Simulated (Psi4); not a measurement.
# C5H6 (2-methyl-1-buten-3-yne) at B2PLYP/def2-SVP (density fitting for correlation)

What is the vertical ionisation energy of C5H6 (2-methyl-1-buten-3-yne) at B2PLYP/def2-SVP (density fitting for correlation)? 

The calculation is run with Psi4 1.11.

### Step 1. The structure to begin with

The species is C5H6 (11 atoms), meant as a singlet with charge 0. SMILES: `C#CC(=C)C`. The shape is that of a PBE0-D4/def2-TZVP optimisation.

Bond lengths: C1–C2 1.203 Å, C2–C3 1.426 Å, C3–C4 1.335 Å, C3–C5 1.500 Å, C1–H6 1.064 Å, C4–H7 1.084 Å, C4–H8 1.082 Å, C5–H9 1.093 Å, C5–H10 1.093 Å, C5–H11 1.090 Å. Some angles: C1–C2–C3 177.6°, C2–C3–C4 120.8°, C2–C3–C5 116.1°, C4–C3–C5 123.1°, C2–C1–H6 179.2°, C3–C4–H7 120.7°, C3–C4–H8 121.4°, C3–C5–H9 110.6°, C3–C5–H10 110.6°, C3–C5–H11 110.8°.

### Step 2. The energy at B2PLYP/def2-SVP (density fitting for correlation)

Input file job.inp:

```
memory 1600 mb

molecule mol {
  0 1
  C     -2.54187061     3.33650045     1.93432366
  C     -1.48664754     1.57981104     0.95034327
  C     -0.13795001    -0.44956585    -0.19936611
  C     -1.35757925    -2.47459636    -1.07884464
  C      2.67679706    -0.15155604    -0.34563091
  H     -3.50147354     4.87681621     2.80076309
  H     -0.33051310    -4.01623493    -1.95246503
  H     -3.39262531    -2.63390027    -0.94599690
  H      3.48200936     0.07596699     1.54296138
  H      3.17228325     1.54012679    -1.42182994
  H      3.54153573    -1.79108242    -1.24551849
  units bohr
  symmetry c1
  no_reorient
  no_com
}

set {
  basis def2-SVP
  reference rks
  puream true
  e_convergence 1e-09
  d_convergence 1e-08
  scf_type pk
  dft_radial_points 99
  dft_spherical_points 590
  num_frozen_docc 5
}

energy("b2plyp")
print_variables()
```

Run with:

```sh
$ psi4 -n 1 job.inp job.out
```

job.out:

```text
[...]
  Running in c1 symmetry.
[...]
  Nuclear repulsion =  143.477209800662166
[...]
  Multiplicity = 1
[...]
  Nalpha       = 18
  Nbeta        = 18
[...]
    Number of basis functions: 100
[...]
   @RKS iter   1:  -193.27050685769768   -6.43236e-01   5.71260e-03 ADIIS/DIIS
[...]
   @RKS iter  12:  -193.46758631212404   -1.82752e-11   7.19107e-09 DIIS
[...]
    Orbital Energies [Eh]
    ---------------------
    Doubly Occupied:
       1A    -10.654068     2A    -10.629880     3A    -10.628101
       4A    -10.627706     5A    -10.623908     6A     -0.937239
       7A     -0.842245     8A     -0.793375     9A     -0.691323
      10A     -0.596504    11A     -0.557494    12A     -0.515763
      13A     -0.491214    14A     -0.455102    15A     -0.436033
      16A     -0.375576    17A     -0.329122    18A     -0.283906
[...]
  @RKS Final Energy:  -193.46758631212404
   => Energetics <=
    Nuclear Repulsion Energy =            143.4772098006621661
    One-Electron Energy =                -542.8758409012849597
    Two-Electron Energy =                 219.9326906360961971
    DFT Exchange-Correlation Energy =     -14.0016458475974765
    Empirical Dispersion Energy =           0.0000000000000000
    VV10 Nonlocal Energy =                  0.0000000000000000
    Total Energy =                       -193.4675863121240411
[...]
 Multipole Moments:
 ------------------------------------------------------------------------------------
     Multipole            Electronic (a.u.)      Nuclear  (a.u.)        Total (a.u.)
 ------------------------------------------------------------------------------------
 L = 1.  Multiply by 2.5417464519 to convert [e a0] to [Debye]
 Dipole X            :         14.2780371          -14.1122857            0.1657514
 Dipole Y            :         -9.1595140            9.0952518           -0.0642622
 Dipole Z            :         -6.3923201            6.3428657           -0.0494543
 Magnitude           :                                                    0.1845234
[...]
```

Run time: 33 s. Hardware: 1 thread of Intel Xeon Platinum 8259CL at 2.50GHz (Skylake/Cascade Lake), shared host; peak memory 0.78 GiB.

### Step 3. The doublet cation at the same level

Input file c5h6.xyz:

```xyz
11
C5H6
C     -1.345100     1.765600     1.023600
C     -0.786700     0.836000     0.502900
C     -0.073000    -0.237900    -0.105500
C     -0.718400    -1.309500    -0.570900
C      1.416500    -0.080200    -0.182900
H     -1.852900     2.580700     1.482100
H     -0.174900    -2.125300    -1.033200
H     -1.795300    -1.393800    -0.500600
H      1.842600     0.040200     0.816500
H      1.678700     0.815000    -0.752400
H      1.874100    -0.947800    -0.659100
```

Input file run.py:

```python
import numpy as np
from ase.calculators.psi4 import Psi4
from ase.io import read

a = read('c5h6.xyz')
calc = Psi4(atoms=a, method='b2plyp', basis='def2-SVP', memory='1600MB', num_threads=1, charge=1, multiplicity=2, label='c5h6', reference='uks')
calc.psi4.set_options({'puream': True, 'e_convergence': 1e-09, 'd_convergence': 1e-08, 'scf_type': 'pk', 'dft_radial_points': 99, 'dft_spherical_points': 590, 'num_frozen_docc': 5, 'maxiter': 200})
a.calc = calc

print(f'energy: {a.get_potential_energy():.6f} eV')
```

Run with:

```sh
$ python run.py
```

c5h6.dat:

```text
[...]
  Running in c1 symmetry.
[...]
  Nuclear repulsion =  143.477209785200586
[...]
  Multiplicity = 2
[...]
  Nalpha       = 18
  Nbeta        = 17
[...]
    Number of basis functions: 100
[...]
   @UKS iter   1:  -193.04371049498511   -4.16440e-01   4.20616e-03 DIIS/ADIIS
[...]
   @UKS iter  19:  -193.14971706791994   -6.36646e-12   6.33775e-09 DIIS
[...]
   @S^2 Observed:                7.919768130E-01
[...]
    Orbital Energies [Eh]
    ---------------------
    Alpha Occupied:
       1A    -10.922961     2A    -10.905415     3A    -10.893864
       4A    -10.876426     5A    -10.821436     6A     -1.195772
       7A     -1.107392     8A     -1.019262     9A     -0.931482
      10A     -0.832345    11A     -0.801109    12A     -0.754574
      13A     -0.703560    14A     -0.669137    15A     -0.650539
      16A     -0.619855    17A     -0.573760    18A     -0.560192
    Alpha Virtual:
      19A     -0.223556    20A     -0.117579    21A     -0.059631
      22A     -0.051211    23A     -0.029664    24A     -0.020119
      25A     -0.011713    26A      0.041749    27A      0.044507
[...]
  @UKS Final Energy:  -193.14971706791994
   => Energetics <=
    Nuclear Repulsion Energy =            143.4772097852005857
    One-Electron Energy =                -534.3413362574083294
    Two-Electron Energy =                 211.5694215811966217
    DFT Exchange-Correlation Energy =     -13.8550121769087937
    Empirical Dispersion Energy =           0.0000000000000000
    VV10 Nonlocal Energy =                  0.0000000000000000
    Total Energy =                       -193.1497170679199371
[...]
 Multipole Moments:
 ------------------------------------------------------------------------------------
     Multipole            Electronic (a.u.)      Nuclear  (a.u.)        Total (a.u.)
 ------------------------------------------------------------------------------------
 L = 1.  Multiply by 2.5417464519 to convert [e a0] to [Debye]
 Dipole X            :         -3.2766729            2.8788299           -0.3978430
 Dipole Y            :          1.7348237           -1.8734358           -0.1386121
 Dipole Z            :          1.2050440           -1.2326114           -0.0275674
 Magnitude           :                                                    0.4221994
[...]
```

Standard output:

```text
energy: -5261.440690 eV
```

Run time: 74 s. Hardware: 1 thread of Intel Xeon Platinum 8259CL at 2.50GHz (Skylake/Cascade Lake), shared host; peak memory 0.79 GiB.

### Step 4. What came out

Level: B2PLYP/def2-SVP (density fitting for correlation), 5 core orbitals frozen.

```
                                                                quantity          value
                                              singlet C5H6: total energy  -193.68758 Eh
                         singlet C5H6: HOMO energy (SCF part's orbitals)       -7.73 eV
                         singlet C5H6: LUMO energy (SCF part's orbitals)        0.92 eV
                       singlet C5H6: HOMO–LUMO gap (SCF part's orbitals)        8.65 eV
                                            doublet cation: total energy  -193.35438 Eh
doublet cation: HOMO energy (SCF part's orbitals) (highest over α and β)      -15.24 eV
 doublet cation: LUMO energy (SCF part's orbitals) (lowest over α and β)       -9.59 eV
                                                    doublet cation: ⟨S²⟩          0.792
                      vertical ionisation energy (to the doublet cation)       9.067 eV
```

What this shows: The vertical ionisation energy comes to 9.07 eV (209 kcal/mol). The negative HOMO energy of the first species, 7.73 eV, lies 1.34 eV below that difference.
